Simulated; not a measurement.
# CH2NSi (SMILES N#C[SiH2]): levels of theory compared

Aim: a comparison of 6 runs (UB2PLYP/STO-3G, UHSE06/STO-3G, USVWN5/STO-3G, UCCSDT(Q)/STO-3G, UCCSDTQ/STO-3G, UCCSD/STO-3G) of CH2NSi. 

The results are computed with an electronic-structure code.

74 further runs of the same task are left out: 5 that didn't finish, 69 set aside as unsound or not needed.

### 1 The system as given

The species is CH2NSi (5 atoms), meant as a doublet with charge 0. As SMILES, `N#C[SiH2]`. The C2–N1 distance was set to 1.732 Å, away from the relaxed value.

Bond lengths: N1–C2 1.732 Å, C2–Si3 1.830 Å, Si3–H4 1.480 Å, Si3–H5 1.480 Å. Angles: N1–C2–Si3 175.8°, C2–Si3–H4 109.4°, C2–Si3–H5 109.4°, H4–Si3–H5 114.2°.

### 2 The energy at UB2PLYP/STO-3G (run 1)

run.yaml reads:

```yaml
crystal:
  periodic: [false, false, false]
  atoms:
    - {symbol: N, position_ang: [1.279743, -1.516191, 2.006487]}
    - {symbol: C, position_ang: [0.565900, -0.625200, 0.703900]}
    - {symbol: Si, position_ang: [-0.092000, 0.267800, -0.751900]}
    - {symbol: H, position_ang: [-1.455400, -0.223000, -1.053700]}
    - {symbol: H, position_ang: [-0.010400, 1.726000, -0.511800]}
basis:
  gaussian:
    orbitals: STO-3G
magnetization:
  spin_polarized: true
  initial_magnetization: 1
accuracy: high
hamiltonian:
  xc: {name: B2PLYP}
correlation:
  frozen_orbitals: {C: 1, H: 0, "N": 1, Si: 5}
```

Run with:

```console
$ dft run run.yaml --threads 1 --pin off --max-ram 2610MiB --events-out events.jsonl --progress --plain --runs-dir runs
```

What it wrote:

```text
Warning: RAYON_NUM_THREADS=1 ignored (pool sized by the plan → 1); use --threads N
Functional definition: B2PLYP
  name "B2PLYP"
  parameter a = 0.53
  parameter c = 0.27
  exchange = (1 - a)*b88_x + a*exact_x
  correlation = (1 - c)*lyp_c + c*(mp2_os + mp2_ss)
368 factors; integrals over basis functions are off by at most 8.7e-9 eV
mean field evaluation 1: about -10281.8962 eV, gradient 4.1e1 eV
mean field evaluation 2: about -10281.8527 eV, gradient 4.1e1 eV
mean field evaluation 4: about -10291.8227 eV, gradient 2.1e1 eV
mean field evaluation 8: about -10296.4814 eV, gradient 3.2e0 eV
mean field evaluation 16: about -10297.3073 eV, gradient 3.7e-2 eV
mean field evaluation 32: about -10296.3274 eV, gradient 1.6e0 eV
mean field evaluation 64: about -10295.8542 eV, gradient 5.3e-2 eV
mean field evaluation 96: about -10264.8884 eV, gradient 3.9e1 eV
mean field evaluation 128: about -10286.2113 eV, gradient 4.4e0 eV
mean field -10297.30729660 eV, -378.4190633846 hartree, gradient 3.5e-8 eV, S^2 2.261886; 7 other end points of the search recorded, 0 dependent functions left out
7 core orbitals not correlated: weight in the atoms' cores, before any rotation towards them, 1.000 or more for the frozen orbitals, at most 0.000 for the correlated occupied ones
reference -10297.30731429 eV, -378.4190640345 hartree; 8, 7 occupied and 6, 7 virtual orbitals, 368 factors
second order -3.40133966 eV of doubles, -0.00000000 eV of singles
Total energy: -10298.22567600 eV, -378.4528132048 hartree
```

Wall time 9 s (1 thread of Arm Neoverse V1, shared host); peak memory 0.14 GiB.

### 3 A single-point energy at UHSE06/STO-3G (run 2)

job.yaml reads:

```yaml
crystal:
  periodic: [false, false, false]
  atoms:
    - {symbol: "N", position_ang: [1.279743, -1.516191, 2.006487]}
    - {symbol: C, position_ang: [0.565900, -0.625200, 0.703900]}
    - {symbol: Si, position_ang: [-0.092000, 0.267800, -0.751900]}
    - {symbol: H, position_ang: [-1.455400, -0.223000, -1.053700]}
    - {symbol: H, position_ang: [-0.010400, 1.726000, -0.511800]}
basis:
  gaussian: {orbitals: STO-3G}
hamiltonian: {xc: {name: HSE06}}
magnetization: {spin_polarized: true, initial_magnetization: 1}
accuracy: high
```

Run with:

```console
$ dft run job.yaml --threads 1 --pin off --max-ram 2610MiB --events-out events.jsonl --progress --plain --runs-dir runs
```

What it wrote:

```text
Warning: RAYON_NUM_THREADS=1 ignored (pool sized by the plan → 1); use --threads N
Functional definition: HSE06
  name "HSE06"
  parameter a = 0.25
  parameter omega = 0.11/bohr
  exchange = pbe_x - a*pbe_x_sr(omega) + a*exact_x_sr(omega)
  correlation = pbe_c
368 factors; integrals over basis functions are off by at most 8.7e-9 eV
60 factors; integrals over basis functions are off by at most 1.1e-9 eV
mean field evaluation 1: about -10287.4215 eV, gradient 3.8e1 eV
mean field evaluation 2: about -10163.3265 eV, gradient 9.8e1 eV
mean field evaluation 4: about -10293.6353 eV, gradient 2.1e1 eV
mean field evaluation 8: about -10299.5657 eV, gradient 1.4e0 eV
mean field evaluation 16: about -10299.5275 eV, gradient 8.2e-4 eV
mean field evaluation 32: about -10298.5069 eV, gradient 1.5e-1 eV
mean field evaluation 64: about -10298.6199 eV, gradient 2.6e-2 eV
mean field -10299.52747296 eV, -378.5006533607 hartree, gradient 7.8e-8 eV, S^2 1.894384; 3 other end points of the search recorded, 0 dependent functions left out
reference -10299.52747474 eV, -378.5006534261 hartree; 15, 14 occupied and 6, 7 virtual orbitals, 368 factors
Total energy: -10299.52747474 eV, -378.5006534261 hartree
```

It took 6.6 s on 1 thread of Arm Neoverse V1, shared host; peak memory 0.13 GiB.

Runs 3 to 5 aren't shown in full; the table further down has their settings and results.

### 4 The energy at UCCSD/STO-3G (run 6)

in.yaml reads:

```yaml
crystal:
  periodic: [false, false, false]
  atoms:
    - {symbol: N, position_ang: [1.279743, -1.516191, 2.006487]}
    - {symbol: C, position_ang: [0.565900, -0.625200, 0.703900]}
    - {symbol: Si, position_ang: [-0.092000, 0.267800, -0.751900]}
    - {symbol: H, position_ang: [-1.455400, -0.223000, -1.053700]}
    - {symbol: H, position_ang: [-0.010400, 1.726000, -0.511800]}
basis:
  gaussian:
    orbitals: STO-3G
magnetization:
  spin_polarized: true
  initial_magnetization: 1
correlation:
  method: ccsd
  frozen_orbitals: {C: 1, H: 0, "N": 1, Si: 5}
accuracy: high
scf:
  omitted_lower_state_checks: [cluster_reference, increment]
```

Run with:

```console
$ dft run in.yaml --threads 1 --pin off --max-ram 2610MiB --events-out events.jsonl --progress --plain --runs-dir runs
```

What it wrote:

```text
Warning: RAYON_NUM_THREADS=1 ignored (pool sized by the plan → 1); use --threads N
[... 14 lines left out ...]
7 core orbitals not correlated: weight in the atoms' cores, before any rotation towards them, 1.000 or more for the frozen orbitals, at most 0.000 for the correlated occupied ones
[... 55 lines left out ...]
Total energy: -10282.43019869 eV, -377.8723401205 hartree
Checks for a lower state left out: cluster_reference, increment
```

It took 0.56 s on 1 thread of Arm Neoverse V1, shared host.

### 5 All runs side by side

```tsv
run	level	frozen core orbitals	energy (Eh)	⟨S²⟩	wall time
1	UB2PLYP/STO-3G	7	-378.452813	2.262	9 s
2	UHSE06/STO-3G	–	-378.500653	1.894	6.6 s
3	USVWN5/STO-3G	–	-376.715119	1.180	1.2 s
4	UCCSDT(Q)/STO-3G	7	-377.880585	2.733	2.9 s
5	UCCSDTQ/STO-3G	7	-377.883179	2.733	2.2 min
6	UCCSD/STO-3G	7	-377.872340	2.733	0.56 s
```

### 6 What came out

| quantity | value |
| --- | --- |
| run 6: total energy | -377.87234 Eh |
| run 6: correlation energy (7 core orbitals frozen) | -125.7 mEh |
| run 6: ⟨S²⟩ of the reference determinant | 2.733 |
| run 6: T1 diagnostic | 0.067 |

In words: Totals of different functionals can't be ranked against each other. In runs 1, 2, 3, 4, 5, 6 the basis is minimal, so the values are rough. Spin contamination of the reference: run 4 ⟨S²⟩ = 2.73, run 5 ⟨S²⟩ = 2.73, run 6 ⟨S²⟩ = 2.73, run 1 ⟨S²⟩ = 2.26, run 2 ⟨S²⟩ = 1.89, run 3 ⟨S²⟩ = 1.18. Where it is this large, the reference is a mixture of spin states, and values that rest on it are in doubt. All runs together took 2.6 min, the longest 2.2 min.
